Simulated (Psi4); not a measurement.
# AlHF (SMILES [F][AlH]): UMP2/aug-cc-pVDZ (density fitting, density fitting for correlation, sweep point 1)

Aim: the vertical ionisation energy of AlHF at UMP2/aug-cc-pVDZ (density fitting, density fitting for correlation, sweep point 1), from 2 runs. 

The results are computed with Psi4 1.11.

### Step 1. The system as given

The species is AlHF (3 atoms), meant as a doublet with charge 0. As SMILES, `[F][AlH]`. Geometry: relaxed at PBE0-D4/def2-TZVP.

Bond lengths: F1–Al2 1.656 Å, Al2–H3 1.607 Å. Angles: F1–Al2–H3 115.5°.

### Step 2. A single-point energy at UMP2/aug-cc-pVDZ (density fitting, density fitting for correlation, sweep point 1)

The input, input.inp:

```
memory 1600 MB

molecule {
  0 2
  F      0.907100     0.893200     0.585600
  Al    -0.432500     0.318000    -0.199500
  H     -0.485400    -1.276100    -0.399300
  units angstrom
  symmetry c1
}

set {
  reference       uhf
  puream          true
  scf_type        df
  num_frozen_docc 6
  maxiter         150
}

e_tot = energy('mp2/aug-cc-pVDZ')
print_variables()
```

Started as:

```console
psi4 input.inp input.out -n 1
```

input.out:

```text
[...]
  Running in c1 symmetry.
[...]
  Nuclear repulsion =   43.396946493649182
[...]
  Multiplicity = 2
[...]
  Nalpha       = 12
  Nbeta        = 11
[...]
    Number of basis functions: 59
[...]
   @DF-UHF iter   1:  -341.92685006375160   -8.15166e-01   6.56088e-03 ADIIS/DIIS
[...]
   @DF-UHF iter  12:  -341.98798916028477   -7.10543e-12   8.50047e-09 DIIS
[...]
   @S^2 Observed:                7.576026911E-01
[...]
    Orbital Energies [Eh]
    ---------------------
    Alpha Occupied:
       1A    -58.524170     2A    -26.264537     3A     -4.935712
       4A     -3.250105     5A     -3.247538     6A     -3.245258
       7A     -1.543439     8A     -0.682637     9A     -0.625371
      10A     -0.616790    11A     -0.518629    12A     -0.326800
    Alpha Virtual:
      13A      0.011314    14A      0.032754    15A      0.037054
      16A      0.050758    17A      0.064815    18A      0.103291
      19A      0.114742    20A      0.135388    21A      0.143150
      22A      0.163966    23A      0.164964    24A      0.172951
      25A      0.288846    26A      0.312521    27A      0.340841
[...]
  @DF-UHF Final Energy:  -341.98798916028477
   => Energetics <=
    Nuclear Repulsion Energy =             43.3969464936491818
    One-Electron Energy =                -563.6456477592794272
    Two-Electron Energy =                 178.2607121053454193
    Total Energy =                       -341.9879891602847692
  UHF NO Occupations:
  HONO-2 :   10  A 1.9998933
  HONO-1 :   11  A 1.9963641
[...]
 Multipole Moments:
 ------------------------------------------------------------------------------------
     Multipole            Electronic (a.u.)      Nuclear  (a.u.)        Total (a.u.)
 ------------------------------------------------------------------------------------
 L = 1.  Multiply by 2.5417464519 to convert [e a0] to [Debye]
 Dipole X            :          0.3129551           -1.0137479           -0.7007928
 Dipole Y            :          1.7870194           -1.8601452           -0.0731258
 Dipole Z            :         -0.0000000            0.0000000           -0.0000000
 Magnitude           :                                                    0.7045977
[...]
```

Run time: 1.4 s. Hardware: 1 thread of Intel Xeon 6975P-C (Granite Rapids), shared host; peak memory 0.25 GiB.

### Step 3. The singlet cation, same level

The input, job.inp:

```
memory 1600 MB

molecule m {
  1 1
  F      0.907100     0.893200     0.585600
  Al    -0.432500     0.318000    -0.199500
  H     -0.485400    -1.276100    -0.399300
  units angstrom
  symmetry c1
}

set basis aug-cc-pVDZ
set reference rhf
set puream true
set scf_type df
set num_frozen_docc 6

energy("mp2")
```

Started as:

```console
psi4 -n 1 job.inp job.out
```

job.out:

```text
[...]
  Running in c1 symmetry.
[...]
  Nuclear repulsion =   43.396946493649182
[...]
  Multiplicity = 1
[...]
  Nalpha       = 11
  Nbeta        = 11
[...]
    Number of basis functions: 59
[...]
   @DF-RHF iter   1:  -341.60254541058674   -4.90861e-01   6.69594e-03 DIIS/ADIIS
[...]
   @DF-RHF iter  10:  -341.67716411439875   -5.62750e-12   7.58133e-09 DIIS
[...]
    Orbital Energies [Eh]
    ---------------------
    Doubly Occupied:
       1A    -58.868864     2A    -26.508402     3A     -5.269076
       4A     -3.583391     5A     -3.582277     6A     -3.580375
       7A     -1.776344     8A     -0.910290     9A     -0.850397
      10A     -0.850157    11A     -0.751503
[...]
  @DF-RHF Final Energy:  -341.67716411439875
   => Energetics <=
    Nuclear Repulsion Energy =             43.3969464936491818
    One-Electron Energy =                -557.0860688868722264
    Two-Electron Energy =                 172.0119582788242667
    Total Energy =                       -341.6771641143986926
[...]
 Multipole Moments:
 ------------------------------------------------------------------------------------
     Multipole            Electronic (a.u.)      Nuclear  (a.u.)        Total (a.u.)
 ------------------------------------------------------------------------------------
 L = 1.  Multiply by 2.5417464519 to convert [e a0] to [Debye]
 Dipole X            :         -1.5759377           -1.0137479           -2.5896855
 Dipole Y            :          1.6915632           -1.8601452           -0.1685821
 Dipole Z            :         -0.0000000            0.0000000           -0.0000000
 Magnitude           :                                                    2.5951669
[...]
```

Wall time 1.4 s (1 thread of Intel Xeon 6975P-C (Granite Rapids), shared host); peak memory 0.25 GiB.

### Step 4. Outcome

Level: UMP2/aug-cc-pVDZ (density fitting, density fitting for correlation, sweep point 1), 6 core orbitals frozen.

```
                                                                quantity          value
                                              doublet AlHF: total energy  -342.24610 Eh
doublet AlHF: HOMO energy (Hartree–Fock orbitals) (highest over α and β)       -8.89 eV
 doublet AlHF: LUMO energy (Hartree–Fock orbitals) (lowest over α and β)        0.29 eV
               doublet AlHF: correlation energy (6 core orbitals frozen)     -258.1 mEh
                         doublet AlHF: ⟨S²⟩ of the reference determinant          0.758
                                            singlet cation: total energy  -341.93667 Eh
                     singlet cation: HOMO energy (Hartree–Fock orbitals)      -20.45 eV
                     singlet cation: LUMO energy (Hartree–Fock orbitals)       -8.01 eV
                   singlet cation: HOMO–LUMO gap (Hartree–Fock orbitals)       12.44 eV
             singlet cation: correlation energy (6 core orbitals frozen)     -259.5 mEh
                      vertical ionisation energy (to the singlet cation)       8.420 eV
```

In words: The vertical ionisation energy comes to 8.42 eV (194 kcal/mol). 
